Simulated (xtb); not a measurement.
# C6H4 (SMILES c1cc2ccc1=2) at GFN0-xTB

Aim: the vertical singlet–triplet gap of C6H4 at GFN0-xTB, from 2 runs. 

The results are computed with xtb 6.7.1.

9 further runs of the same task are left out: 9 set aside as unsound or not needed.

## Step 1: Starting point

C6H4 has 10 atoms, charge 0, and is taken as a singlet. As SMILES, `c1cc2ccc1=2`. The coordinates come from a GFN2-xTB relaxation.

Bond lengths: C1–C2 1.430 Å, C2–C3 1.385 Å, C3–C4 1.385 Å, C4–C5 1.430 Å, C1–C6 1.386 Å, C3–C6 1.590 Å, C5–C6 1.386 Å, C1–H7 1.078 Å, C2–H8 1.078 Å, C4–H9 1.078 Å, C5–H10 1.079 Å. Some angles: C1–C2–C3 93.3°, C2–C1–C6 93.3°, C2–C3–C4 173.4°, C2–C3–C6 86.7°, C4–C3–C6 86.7°, C3–C4–C5 93.3°, C4–C5–C6 93.3°, C1–C6–C3 86.7°, C1–C6–C5 173.3°, C3–C6–C5 86.7°.

## Step 2: Energy and forces at GFN0-xTB

.CHRG reads:

```
0
```

.UHF reads:

```
0
```

struc.xyz reads:

```xyz
10

C     -0.891760    -0.867450    -0.937000
C      0.028140    -1.554120    -0.085010
C      0.511250    -0.382040     0.473520
C      0.889800     0.866980     0.938300
C     -0.023790     1.555020     0.080710
C     -0.508730     0.382690    -0.476650
H     -1.619960    -1.182550    -1.667000
H      0.271140    -2.591380     0.078150
H      1.606070     1.179230     1.680930
H     -0.262160     2.593620    -0.085940
```

Run with:

```bash
$ xtb --json --grad --gfn0 --parallel 1 -- struc.xyz > run.log
```

Output:

```text
* xtb version 6.7.1
[...]
[WARNING] Please study the warnings concerning your input carefully
-1- prog_main_parseArguments: The use of '--gfn0' is discouraged, please use '--gfn 0' next time
########################################################################
[...]
          :  # basis functions                  32          :
[...]
          :  # electrons                        28          :
[...]
 Zeroth order Hamiltonian       ...        0 min,  0.000 sec ( 11.586%)
[...]
         ::                     SUMMARY                     ::
         :::::::::::::::::::::::::::::::::::::::::::::::::::::
         :: total energy             -14.622624158452 Eh    ::
         :: gradient norm              0.033633614453 Eh/a0 ::
         :: HOMO-LUMO gap              3.012490454856 eV    ::
         ::.................................................::
         :: H0 energy                -14.884389136338 Eh    ::
         :: repulsion energy           0.273733847532 Eh    ::
         :: electrostat energy        -0.009265584841 Eh    ::
         :: -> Gsolv                   0.000000000000 Eh    ::
         ::    -> Gsasa                0.000000000000 Eh    ::
         ::    -> Gshift               0.000000000000 Eh    ::
         :: dispersion energy         -0.002703284804 Eh    ::
         :: short-range corr.          0.000000000000 Eh    ::
         :: add. restraining           0.000000000000 Eh    ::
         :: total charge              -0.000000000000 e     ::
         :::::::::::::::::::::::::::::::::::::::::::::::::::::
[...]
        14        2.0000           -0.3973192             -10.8116 (HOMO)
        15                         -0.2866122              -7.7991 (LUMO)
[...]
     #   Z          covCN         q      C6AA      α(0)
     1   6 C        3.278    -0.150    32.099     9.106
     2   6 C        3.278    -0.150    32.093     9.104
     3   6 C        3.712     0.095    21.396     6.687
     4   6 C        3.279    -0.150    32.090     9.104
     5   6 C        3.278    -0.150    32.090     9.104
     6   6 C        3.712     0.095    21.394     6.687
     7   1 H        0.926     0.102     1.767     2.079
     8   1 H        0.926     0.102     1.767     2.079
     9   1 H        0.926     0.102     1.768     2.079
    10   1 H        0.926     0.102     1.768     2.079
[...]
     #   Z sym  total        # sym  WBO       # sym  WBO       # sym  WBO
 ---------------------------------------------------------------------------
     1   6 C    3.981 --     6 C    1.470     2 C    1.298     7 H    0.964
                             4 C    0.214
     2   6 C    3.981 --     3 C    1.471     1 C    1.298     8 H    0.964
                             5 C    0.213
     3   6 C    3.936 --     4 C    1.471     2 C    1.471     6 C    0.925
     4   6 C    3.981 --     3 C    1.471     5 C    1.297     9 H    0.964
                             1 C    0.214
     5   6 C    3.981 --     6 C    1.471     4 C    1.297    10 H    0.964
                             2 C    0.213
     6   6 C    3.936 --     5 C    1.471     1 C    1.470     3 C    0.925
     7   1 H    0.993 --     1 C    0.964
     8   1 H    0.993 --     2 C    0.964
     9   1 H    0.993 --     4 C    0.964
[...]
          | TOTAL ENERGY              -14.622624158452 Eh   |
          | GRADIENT NORM               0.033633614453 Eh/α |
          | HOMO-LUMO GAP               3.012490454856 eV   |
           -------------------------------------------------
[...]
```

Standard error:

```text
normal termination of xtb
```

Run time: 0.05 s. Hardware: 1 thread of Intel Xeon Platinum 8259CL at 2.50GHz (Skylake/Cascade Lake), shared host.

## Step 3: The triplet at the same level

in.coord reads:

```
$coord angs
    -0.8917600    -0.8674500    -0.9370000  C
     0.0281400    -1.5541200    -0.0850100  C
     0.5112500    -0.3820400     0.4735200  C
     0.8898000     0.8669800     0.9383000  C
    -0.0237900     1.5550200     0.0807100  C
    -0.5087300     0.3826900    -0.4766500  C
    -1.6199600    -1.1825500    -1.6670000  H
     0.2711400    -2.5913800     0.0781500  H
     1.6060700     1.1792300     1.6809300  H
    -0.2621600     2.5936200    -0.0859400  H
$end
```

Run with:

```bash
$ xtb in.coord --grad -u 2 --gfn 0 > xtb.out
```

Output (excerpt; [...] marks lines left out):

```text
* xtb version 6.7.1
[...]
          :  # basis functions                  32          :
[...]
          :  # electrons                        28          :
[...]
 Zeroth order Hamiltonian       ...        0 min,  0.000 sec ( 11.343%)
[...]
         ::                     SUMMARY                     ::
         :::::::::::::::::::::::::::::::::::::::::::::::::::::
         :: total energy             -14.512568722830 Eh    ::
         :: gradient norm              0.079364430184 Eh/a0 ::
         :: HOMO-LUMO gap              0.047749561097 eV    ::
         ::.................................................::
         :: H0 energy                -14.774333700716 Eh    ::
         :: repulsion energy           0.273733847532 Eh    ::
         :: electrostat energy        -0.009265584841 Eh    ::
         :: -> Gsolv                   0.000000000000 Eh    ::
         ::    -> Gsasa                0.000000000000 Eh    ::
         ::    -> Gshift               0.000000000000 Eh    ::
         :: dispersion energy         -0.002703284804 Eh    ::
         :: short-range corr.          0.000000000000 Eh    ::
         :: add. restraining           0.000000000000 Eh    ::
         :: total charge              -0.000000000000 e     ::
         :::::::::::::::::::::::::::::::::::::::::::::::::::::
[...]
        15        0.7158           -0.2866122              -7.7991 (HOMO)
        16        0.2842           -0.2848575              -7.7514 (LUMO)
[...]
          | TOTAL ENERGY              -14.512568722830 Eh   |
          | GRADIENT NORM               0.079364430184 Eh/α |
          | HOMO-LUMO GAP               0.047749561097 eV   |
           -------------------------------------------------
[...]
```

Standard error:

```text
normal termination of xtb
```

Wall time 0.051 s (1 thread of Intel Xeon Platinum 8259CL at 2.50GHz (Skylake/Cascade Lake), shared host).

## Step 4: Summary of results

Level: GFN0-xTB.

```
                                        quantity         value
                           singlet: total energy  -14.62262 Eh
                          singlet: dipole moment        0.00 D
                            singlet: HOMO energy     -10.81 eV
                            singlet: LUMO energy      -7.80 eV
                          singlet: HOMO–LUMO gap       3.01 eV
                      singlet: dispersion energy  -7.10 kJ/mol
               singlet: largest force on an atom    1.179 eV/Å
         singlet: mean polarisability (D4 model)    58.1 bohr³
                           triplet: total energy  -14.51257 Eh
                          triplet: dipole moment        0.01 D
            triplet: HOMO energy (partly filled)      -7.80 eV
                            triplet: LUMO energy      -7.75 eV
                      triplet: dispersion energy  -7.10 kJ/mol
               triplet: largest force on an atom    2.668 eV/Å
         triplet: mean polarisability (D4 model)    58.1 bohr³
vertical energy of the triplet above the singlet      2.995 eV
```

In words: The method runs without spin polarisation, so open shells lack the exchange term that lowers high spin: such gaps come out too high and can have the wrong sign. The largest force (singlet) is 1.18 eV/Å: the shape isn't a stationary point for this species at this level. At this shape the triplet lies 2.99 eV (289 kJ/mol) above the singlet.
